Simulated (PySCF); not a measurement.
**Computed NMR parameters against published values**

Mapped SMILES: `[CH3:1][CH:2]([CH3:3])[C:4]([NH2:5])=[O:6]`. Hydrogens are named by the atom that carries them. Ha(N5) is cis to the C=O or C=S heteroatom; Hb(N5) is trans to the C=O or C=S heteroatom.

- PBE0-D3(BJ)/def2-TZVP geometry
- NMR shieldings at B97-2/pcSseg-2/GIAO
- code: PySCF 2.14.0 with density-fitted response routines
- one computed conformer, averaged over atoms made equivalent by symmetry, fast rotation or ring inversion, in vacuum, relativity neglected

Reference values: measured (solution, not stated per compound (mostly CDCl3 or CCl4); Pretsch, Buehlmann, Badertscher, Structure Determination of Organic Compounds, 4th ed. (2009)).
| atoms | quantity | reference | computed | computed, scaled |
| --- | --- | --- | --- | --- |
| C2 | δ ¹³C | 34.9 | 40.5 | 37.0 |
| C1/C3 | δ ¹³C | 19.5 | 22.5 | 19.7 |
| H(C2) | δ ¹H | 2.44 | 2.07 | 2.09 |
| H(C1)/H(C3) | δ ¹H | 1.18 | 1.12 | 1.20 |

Computed shifts are σ(ref) − σ with the named reference compound (TMS for H and C) calculated as an isolated molecule at the same level. The measured values may be among those fitted. Scaled to experiment by linear calibration (H and C: mostly CDCl3 data, vs TMS): ¹³C (scatter 2.0 ppm rms, 2.1 ppm with the 1 outlier that the fit left out); ¹H (scatter 0.14 ppm rms, 0.16 ppm with the 4 outliers that the fit left out). Occasional misses reach two or three times the rms, and more in compound classes unlike the fitted ones. H not on carbon is unscaled (vs computed TMS).

Question: How far are the unscaled ¹³C shifts from the references?

Answer: Mean signed difference +4.30 ppm, mean absolute 4.30 ppm over 2 comparisons; the largest is +5.6 ppm at C2 (sp3 CH α to a carbonyl).

Question: How far are the unscaled ¹H shifts from the references?

Answer: Mean signed difference -0.21 ppm, mean absolute 0.21 ppm over 2 comparisons; the largest is -0.37 ppm at H(C2) (hydrogen on an sp3 CH α to a carbonyl).

Cost: the B97-2/pcSseg-2 NMR shielding run behind this (15 atoms in its input) took 49 s on one thread of Arm Neoverse V1, with a peak memory of 1.4 GiB. The host was shared with other jobs.
